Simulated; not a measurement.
Input file:

```yaml
crystal:
  periodic: [false, false, false]
  atoms:
    - {symbol: B, position_ang: [0.000000, 0.000000, 0.649311]}
    - {symbol: C, position_ang: [0.000000, 0.000000, -0.700735]}
    - {symbol: H, position_ang: [0.000000, 0.000000, 1.821771]}
    - {symbol: H, position_ang: [0.000000, 0.000000, -1.770347]}
basis:
  gaussian: {orbitals: "6-31++G**"}
total_charge: 1
correlation: {method: sc_nevpt2, electrons: valence, active_space: {window: {electrons: 4, orbitals: 4}}}
magnetization: {spin_polarized: true, initial_magnetization: 2}
```

```sh
$ dft run in.yaml --threads 1 --pin off --events-out ev --progress --plain --max-ram 2393MiB
```

Q: What does the program do with this input?

A: Refused. The input was made wrong on purpose (active space on unrestricted orbitals), so the run isn't a sound calculation of what was asked.
```
Error: invalid value for `correlation.active_space`: it starts from restricted Hartree–Fock orbitals; set hamiltonian.xc: hf without magnetization.spin_polarized
```

The run behind this (4 atoms in its input) lasted 0.03 s of wall time on one thread of Arm Neoverse V1. The host was shared, and the program was a development build.
